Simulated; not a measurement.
Computed with frozen-core CCSD(T)/cc-pVTZ // B3LYP-D3(BJ)/def2-TZVP.

Input:
```yaml
crystal:
  periodic: [false, false, false]
  atoms:
    - { symbol: C, position_ang: [0.856598, -0.1073, 0.011986] }
    - { symbol: C, position_ang: [-0.61239, 0.097495, 0.009833] }
    - { symbol: H, position_ang: [1.504514, 0.504888, -0.59993] }
    - { symbol: H, position_ang: [1.298701, -0.954594, 0.517668] }
    - { symbol: H, position_ang: [-1.104012, -0.470103, -0.795427] }
    - { symbol: H, position_ang: [-0.876626, 1.145928, -0.146431] }
    - { symbol: H, position_ang: [-1.070706, -0.235626, 0.944162] }
basis:
  gaussian: { orbitals: cc-pVTZ }
correlation:
  method: ccsd_t
magnetization:
  spin_polarized: true
  initial_magnetization: 1
```

Output:

```
WARN dft: RAYON_NUM_THREADS=2 ignored (pool sized by the plan → 2); use --threads N
Functional definition: HF
718 factors; integrals over basis functions are off by at most 9.7e-4 eV
mean field evaluation 1: about -2137.7629 eV, gradient 1.7e1 eV
mean field evaluation 2: about -2137.7622 eV, gradient 1.7e1 eV
mean field evaluation 4: about -2139.5268 eV, gradient 2.0e0 eV
mean field evaluation 8: about -2139.5729 eV, gradient 1.3e-3 eV
mean field evaluation 16: about -2139.5745 eV, gradient 2.3e-1 eV
mean field -2139.57290837 eV, -78.6278541280 hartree, gradient 2.6e-6 eV, S^2 0.763325; 0 other end points of the search recorded, 0 dependent functions left out
2 core orbitals not correlated
reference -2139.57290837 eV, -78.6278541280 hartree; 7, 6 occupied and 121, 122 virtual orbitals, 718 factors
second order -8.99808334 eV of doubles, -0.00000000 eV of singles
cycle   1  -9.58853908 eV  change   -5.9e-1 eV  update   5.7e-2
cycle   2  -9.83396574 eV  change   -2.5e-1 eV  update   1.8e-2
cycle   3  -9.86633549 eV  change   -3.2e-2 eV  update   7.5e-3
cycle   4  -9.86549003 eV  change    8.5e-4 eV  update   2.8e-3
cycle   5  -9.86589836 eV  change   -4.1e-4 eV  update   1.0e-3
cycle   6  -9.86588370 eV  change    1.5e-5 eV  update   3.0e-4
cycle   7  -9.86591907 eV  change   -3.5e-5 eV  update   1.1e-4
cycle   8  -9.86591998 eV  change   -9.1e-7 eV  update   3.5e-5
cycle   9  -9.86591190 eV  change    8.1e-6 eV  update   1.2e-5
perturbative correction -0.32738796 eV, -0.0120312855 hartree
Total energy: -2149.76620823 eV, -79.0024509885 hartree
```

Cost: very roughly 16 core-seconds.
